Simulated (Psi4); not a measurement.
# CH4N (SMILES [CH2]N) at UPBE/def2-TZVP (sweep point 8)

Aim: the energy change on altering one bond length of CH4N at UPBE/def2-TZVP (sweep point 8), from 2 runs. 

The calculation is run with Psi4 1.11.

## Step 1: The system as given

CH4N has 6 atoms, charge 0, and is taken as a doublet. SMILES: `[CH2]N`. The coordinates come from a PBE0-D4/def2-TZVP relaxation. This is one conformer, not always the lowest.

Bond lengths: C1–N2 1.386 Å, C1–H3 1.082 Å, C1–H4 1.082 Å, N2–H5 1.008 Å, N2–H6 1.008 Å. Angles: C1–N2–H5 115.5°, C1–N2–H6 115.5°, N2–C1–H3 116.9°, N2–C1–H4 116.8°, H5–N2–H6 111.4°, H3–C1–H4 118.6°.

## Step 2: The energy at UPBE/def2-TZVP (sweep point 8)

Contents of input.in:

```
memory 1600 mb

molecule molecule1 {
  0 2
  C     -0.319900    -0.571400    -0.195400
  N      0.368400     0.544400     0.254100
  H     -1.285500    -0.763000     0.252600
  H      0.275200    -1.412900    -0.523600
  H      1.200400     0.778600    -0.264400
  H     -0.196500     1.360300     0.430400
  symmetry c1
}

set {
  reference uks
  puream true
  scf_type pk
  dft_radial_points 99
  dft_spherical_points 590
  maxiter 150
}

result, w = energy('pbe/def2-TZVP', return_wfn=True)
```

On the command line:

```bash
$ psi4 -i input.in -o input.out -n 1
```

input.out (excerpt; [...] marks lines left out):

```text
[...]
  Running in c1 symmetry.
[...]
  Nuclear repulsion =   37.294117751154822
[...]
  Multiplicity = 2
[...]
  Nalpha       = 9
  Nbeta        = 8
[...]
    Number of basis functions: 86
[...]
   @UKS iter   1:   -94.75003378581209   -7.85936e-02   1.02891e-02 DIIS/ADIIS
[...]
   @UKS iter   9:   -95.11415468169582   -3.27765e-08   4.79698e-07 DIIS
[...]
   @S^2 Observed:                7.527604942E-01
[...]
    Orbital Energies [Eh]
    ---------------------
    Alpha Occupied:
       1A    -13.993265     2A     -9.886306     3A     -0.827160
       4A     -0.580920     5A     -0.473762     6A     -0.404578
       7A     -0.336301     8A     -0.298664     9A     -0.109591
    Alpha Virtual:
      10A      0.011307    11A      0.059656    12A      0.068583
      13A      0.127286    14A      0.156859    15A      0.205640
      16A      0.216373    17A      0.253344    18A      0.268175
      19A      0.326754    20A      0.348213    21A      0.361410
      22A      0.427052    23A      0.437808    24A      0.467879
      25A      0.490748    26A      0.528332    27A      0.703784
[...]
  @UKS Final Energy:   -95.11415468169582
   => Energetics <=
    Nuclear Repulsion Energy =             37.2941177511548219
    One-Electron Energy =                -201.4193396174087241
    Two-Electron Energy =                  82.6965624091264715
    DFT Exchange-Correlation Energy =     -13.6854952245683918
    Empirical Dispersion Energy =           0.0000000000000000
    VV10 Nonlocal Energy =                  0.0000000000000000
    Total Energy =                        -95.1141546816958225
[...]
 Multipole Moments:
 ------------------------------------------------------------------------------------
     Multipole            Electronic (a.u.)      Nuclear  (a.u.)        Total (a.u.)
 ------------------------------------------------------------------------------------
 L = 1.  Multiply by 2.5417464519 to convert [e a0] to [Debye]
 Dipole X            :          0.3472687           -0.1709349            0.1763339
 Dipole Y            :          0.6020058           -0.1272378            0.4747680
 Dipole Z            :          0.1944011           -0.2373472           -0.0429461
 Magnitude           :                                                    0.5082742
[...]
```

Wall time 18 s (1 thread of Intel Xeon Platinum 8488C (Sapphire Rapids), shared host); peak memory 0.73 GiB.

## Step 3: The distorted shape

Contents of job.inp:

```
memory 1600 MB

molecule m {
  0 2
  C      0.162938    -0.475593    -0.419417
  N      0.851238     0.640207     0.030083
  H     -1.285500    -0.763000     0.252600
  H      0.758038    -1.317093    -0.747617
  H      1.683238     0.874407    -0.488417
  H      0.286338     1.456107     0.206383
  symmetry c1
}

set globals {
  basis def2-TZVP
  reference uks
  puream true
  scf_type pk
  dft_radial_points 99
  dft_spherical_points 590
  maxiter 150
}

energy("pbe")
```

On the command line:

```bash
$ psi4 -i job.inp -o job.out -n 1
```

job.out (excerpt; [...] marks lines left out):

```text
[...]
  Running in c1 symmetry.
[...]
  Nuclear repulsion =   35.891388610231147
[...]
  Multiplicity = 2
[...]
  Nalpha       = 9
  Nbeta        = 8
[...]
    Number of basis functions: 86
[...]
   @UKS iter   1:   -94.61437739856551   -4.75558e-02   1.08066e-02 DIIS/ADIIS
[...]
   @UKS iter  11:   -95.04169208629003   -2.15524e-08   2.86195e-07 DIIS
[...]
   @S^2 Observed:                7.532517249E-01
[...]
    Orbital Energies [Eh]
    ---------------------
    Alpha Occupied:
       1A    -14.003937     2A     -9.929838     3A     -0.836317
       4A     -0.572091     5A     -0.476721     6A     -0.401451
       7A     -0.307030     8A     -0.288458     9A     -0.116715
    Alpha Virtual:
      10A     -0.040478    11A      0.008770    12A      0.056259
      13A      0.103497    14A      0.155466    15A      0.200376
      16A      0.218499    17A      0.254256    18A      0.265703
      19A      0.293520    20A      0.336390    21A      0.345102
      22A      0.364229    23A      0.426695    24A      0.455831
      25A      0.472926    26A      0.524334    27A      0.702854
[...]
  @UKS Final Energy:   -95.04169208629003
   => Energetics <=
    Nuclear Repulsion Energy =             35.8913886102311466
    One-Electron Energy =                -198.5234914194664384
    Two-Electron Energy =                  81.1425240799512437
    DFT Exchange-Correlation Energy =     -13.5521133570059913
    Empirical Dispersion Energy =           0.0000000000000000
    VV10 Nonlocal Energy =                  0.0000000000000000
    Total Energy =                        -95.0416920862900270
[...]
 Multipole Moments:
 ------------------------------------------------------------------------------------
     Multipole            Electronic (a.u.)      Nuclear  (a.u.)        Total (a.u.)
 ------------------------------------------------------------------------------------
 L = 1.  Multiply by 2.5417464519 to convert [e a0] to [Debye]
 Dipole X            :          0.9777926           -0.5628724            0.4149202
 Dipole Y            :          0.7560573           -0.2050079            0.5510494
 Dipole Z            :         -0.0658728           -0.0555043           -0.1213771
 Magnitude           :                                                    0.7003903
[...]
```

It took 25 s on 1 thread of Intel Xeon Platinum 8488C (Sapphire Rapids), shared host; peak memory 0.72 GiB.

## Step 4: What came out

At UPBE/def2-TZVP (sweep point 8):

```
                                                         quantity         value
                                        first shape: total energy  -95.11415 Eh
                                       first shape: dipole moment        1.29 D
                  first shape: HOMO energy (highest over α and β)      -2.98 eV
                   first shape: LUMO energy (lowest over α and β)      -1.28 eV
                                                first shape: ⟨S²⟩         0.753
                                    distorted shape: total energy  -95.04169 Eh
                                   distorted shape: dipole moment        1.78 D
              distorted shape: HOMO energy (highest over α and β)      -3.18 eV
               distorted shape: LUMO energy (lowest over α and β)      -1.48 eV
                                            distorted shape: ⟨S²⟩         0.753
energy change with the C1–H3 bond stretched from 1.082 to 1.622 Å      1.972 eV
```

In words: With the C1–H3 bond stretched from 1.082 to 1.622 Å the energy rises by 1.97 eV (45 kcal/mol). The first shape isn't relaxed at this level, so the change isn't measured from a minimum.
